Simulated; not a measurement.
in.yaml

```yaml
crystal:
  periodic: [false, false, false]
  atoms:
    - {symbol: B, position_ang: [0.000000, 0.000000, 0.008418]}
    - {symbol: O, position_ang: [0.000000, 0.000000, -1.189543]}
    - {symbol: H, position_ang: [0.000000, 0.000000, 1.181125]}
basis:
  gaussian: {orbitals: def2-SVP, fitting: {mean_field: def2-universal-jkfit}}
magnetization: {spin_polarized: true, initial_magnetization: 0}
hamiltonian: {xc: {name: B3LYP}}
correlation: {method: ccsdt, electrons: all}
scf: {lower_state_search: light}
```

```sh
$ dft run in.yaml --threads 1 --pin off --events-out ev --progress --plain --max-ram 2393MiB
```

Output:

```
170 factors; integrals over basis functions are off by at most 2.1e-1 eV
mean field evaluation 1: about -2733.5987 eV, gradient 3.6e1 eV
mean field evaluation 2: about -2733.5989 eV, gradient 3.6e1 eV
mean field evaluation 4: about -2738.3171 eV, gradient 5.7e0 eV
mean field evaluation 8: about -2738.5040 eV, gradient 5.5e-2 eV
mean field -2738.50405373 eV, -100.6381677497 hartree, gradient 1.1e-6 eV, S^2 0.000000; 0 other end points of the search recorded, 0 dependent functions left out
reference -2723.25710136 eV, -100.0778525849 hartree; 7, 7 occupied and 26, 26 virtual orbitals, 170 factors
second order -7.82786929 eV of doubles, -0.24267717 eV of singles
cycle   1  -7.46192729 eV  change    6.0e-1 eV  update   1.2e-1
cycle   2  -7.92541368 eV  change   -4.6e-1 eV  update   8.4e-2
cycle   3  -8.12572101 eV  change   -2.0e-1 eV  update   1.6e-2
cycle   4  -8.14926495 eV  change   -2.4e-2 eV  update   6.9e-3
cycle   5  -8.14348819 eV  change    5.8e-3 eV  update   2.8e-3
cycle   6  -8.14247616 eV  change    1.0e-3 eV  update   1.2e-3
cycle   7  -8.14341008 eV  change   -9.3e-4 eV  update   2.7e-4
cycle   8  -8.14349903 eV  change   -8.9e-5 eV  update   1.1e-4
cycle   9  -8.14340267 eV  change    9.6e-5 eV  update   3.7e-5
cycle  10  -8.14338320 eV  change    1.9e-5 eV  update   1.5e-5
cycle  11  -8.14336797 eV  change    1.5e-5 eV  update   6.5e-6
cycle  12  -8.14336556 eV  change    2.4e-6 eV  update   2.3e-6
cycle  13  -8.14336433 eV  change    1.2e-6 eV  update   1.0e-6
Total energy: -2731.40046569 eV, -100.3771157043 hartree
```

Ran on 1 thread of Arm Neoverse V1, shared host: 6.5 s wall, 0.19 GiB peak host memory.
